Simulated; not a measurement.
**Nudged elastic band run: C$_{3}$H$_{4}$FN**

The input (input.yaml):

```yaml
crystal:
  periodic: [false, false, false]
  atoms:
    - { symbol: C, position_ang: [0.036052, -1.171755, -0.590901] }
    - { symbol: C, position_ang: [0.571686, 0.087869, -0.000501] }
    - { symbol: F, position_ang: [1.921347, 0.123874, 0.140855] }
    - { symbol: C, position_ang: [-0.145765, 1.116343, 0.419976] }
    - { symbol: "N", position_ang: [-0.82029, 2.12194, 0.648411] }
    - { symbol: H, position_ang: [-1.058332, -1.128803, -0.68251] }
    - { symbol: H, position_ang: [0.303256, -2.042761, 0.03207] }
    - { symbol: H, position_ang: [0.463412, -1.334847, -1.595037] }
    - { symbol: H, position_ang: [-1.182765, 2.181939, 1.610638] }
basis:
  gaussian: { orbitals: def2-SVP }
hamiltonian:
  xc: b3lyp
  dispersion: d4
neb:
  order_check: false
  images: 9
  f_tol: 0.05
  max_iterations: 27
  initial_path: idpp
  final_atoms:
    - { symbol: C, position_ang: [0.04661367, -1.15029977, -0.63242344] }
    - { symbol: C, position_ang: [0.51994687, -0.04380668, 0.24813859] }
    - { symbol: F, position_ang: [1.64452453, -0.31881046, 0.95757249] }
    - { symbol: C, position_ang: [-0.07685274, 1.12429953, 0.41856362] }
    - { symbol: "N", position_ang: [-0.55383972, 2.26041762, 0.43179999] }
    - { symbol: H, position_ang: [-0.1670138, -2.05792754, -0.04165631] }
    - { symbol: H, position_ang: [0.82196994, -1.40899292, -1.37391704] }
    - { symbol: H, position_ang: [-0.86616958, -0.86033628, -1.17177809] }
    - { symbol: H, position_ang: [-1.28057818, 2.40925549, 1.14670119] }
```

Command:

```bash
$ dft run input.yaml --threads 1 --pin off --max-ram 2048MiB --backend cpu --events-out ev --progress --plain --runs-dir out
```

Output, in part (warnings, iteration lines, the closing report on the highest movable image, with atoms numbered from 0):

```
NEB end point (image 0): max|allowed force component| = 1.035e-2 eV/Å (the criterion of neb.relax_end_points is 1.000e-2)
NEB end point (image 10): max|allowed force component| = 1.069e-2 eV/Å (the criterion of neb.relax_end_points is 1.000e-2)
NEB iter   1: max|band force component| = 5.545e-1 eV/Å  barrier→ = 0.1174 eV  barrier← = 0.1173 eV  Δτ_max = 0.0461 Å  (305 SCF iters)
NEB iter   2: max|band force component| = 2.646e-1 eV/Å  barrier→ = 0.1047 eV  barrier← = 0.1047 eV  CI = image 5  Δτ_max = 0.1732 Å  (292 SCF iters)
NEB iter   3: max|band force component| = 5.989e-1 eV/Å  barrier→ = 0.1596 eV  barrier← = 0.1596 eV  CI = image 3  Δτ_max = 0.0871 Å  (286 SCF iters)
NEB iter   4: max|band force component| = 2.509e-1 eV/Å  barrier→ = 0.1038 eV  barrier← = 0.1038 eV  CI = image 5  Δτ_max = 0.0393 Å  (290 SCF iters)
NEB iter   5: max|band force component| = 1.083e-1 eV/Å  barrier→ = 0.1013 eV  barrier← = 0.1013 eV  CI = image 5  Δτ_max = 0.0119 Å  (280 SCF iters)
NEB iter   6: max|band force component| = 5.133e-2 eV/Å  barrier→ = 0.1014 eV  barrier← = 0.1014 eV  CI = image 5  Δτ_max = 0.0039 Å  (264 SCF iters)
NEB iter   7: max|band force component| = 4.000e-2 eV/Å  barrier→ = 0.1014 eV  barrier← = 0.1013 eV  CI = image 5  Δτ_max = 0.0000 Å  (470 SCF iters)
Total energy: -7375.73053076 eV, -271.0530975557 hartree
Atom 0 at    -0.036096    -1.232183    -0.467554 Å, force    -0.010841     0.016212    -0.001276 eV/Å
Atom 1 at     0.515188    -0.032241     0.247486 Å, force     0.011478    -0.006991     0.018595 eV/Å
Atom 2 at     1.636982    -0.257279     0.982993 Å, force    -0.004952    -0.001298    -0.002185 eV/Å
Atom 3 at    -0.004927     1.183420     0.254304 Å, force     0.015577     0.010737    -0.019539 eV/Å
Atom 4 at    -0.415380     2.336212     0.106219 Å, force    -0.012025    -0.009280     0.011077 eV/Å
Atom 5 at    -1.053465    -1.494203    -0.135493 Å, force     0.001654    -0.005363     0.001207 eV/Å
Atom 6 at     0.622389    -2.084233    -0.244938 Å, force     0.001027    -0.007669    -0.003883 eV/Å
Atom 7 at    -0.057581    -1.093720    -1.560515 Å, force     0.000530    -0.001228     0.000130 eV/Å
Atom 8 at    -1.118510     2.628026     0.800499 Å, force    -0.002448     0.004880    -0.004127 eV/Å
Dipole moment:    -0.405650    -0.169504     0.041663 e Å
```

It converged. A vibrational analysis at the climbing image gives one clearly imaginary mode, 205i cm⁻¹: a first-order saddle point.

Final band (atoms are numbered from 1 in the order of the input):

```
image  path coordinate (Å)  energy (kJ/mol)  dihedral H6–C1–C2–F3 (°)
    0                 0.00              0.0                      -180
    1                 0.32              0.9                       169
    2                 0.63              3.3                       157
    3                 0.95              6.4                       145
    4                 1.27              8.9                       132
    5                 1.59              9.8                       118
    6                 1.90              8.7                       105
    7                 2.21              6.1                        92
    8                 2.52              3.0                        81
    9                 2.83              0.8                        70
   10                 3.14              0.0                        59
```

Run time: 8.5 min on 1 thread of Intel(R) Xeon(R) Processor @ 2.50GHz (Skylake/Cascade Lake), with other jobs on the host, peak memory 0.19 GiB.
